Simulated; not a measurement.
Rutile PbO2, treated with PBEsol-D3(BJ) (plane waves, PAW).

Settings: plane-wave cutoff 520 eV, 12×12×16 k mesh (along the axes of the cell as run), Fermi–Dirac smearing 0.05 eV, scalar-relativistic PAW data made under PBE.

Response to compression and expansion:

Shape and atoms are relaxed at each volume.

| V (Å³/atom) | P (GPa) | direct gap at Γ (eV) | c (Å) | a (Å) |
|---|---|---|---|---|
| 13.404 | 6.09 | 0.646 | 3.398 | 4.865 |
| 13.683 | 2.85 | 0.666 | 3.402 | 4.913 |
| 13.963 | 0.00 | 0.683 | 3.406 | 4.960 |
| 14.242 | -2.50 | 0.682 | 3.410 | 5.006 |
| 14.521 | -4.67 | 0.674 | 3.413 | 5.053 |

The column gives the separation of the bands at Γ only, not the fundamental gap. Away from Γ the bands come as close as 0.02 eV on the SCF mesh at the equilibrium volume. That is less than the smearing width and hangs on the mesh, so it doesn't show that the crystal has a gap at this level; it may be a semimetal here.

Spin–orbit coupling is not included.
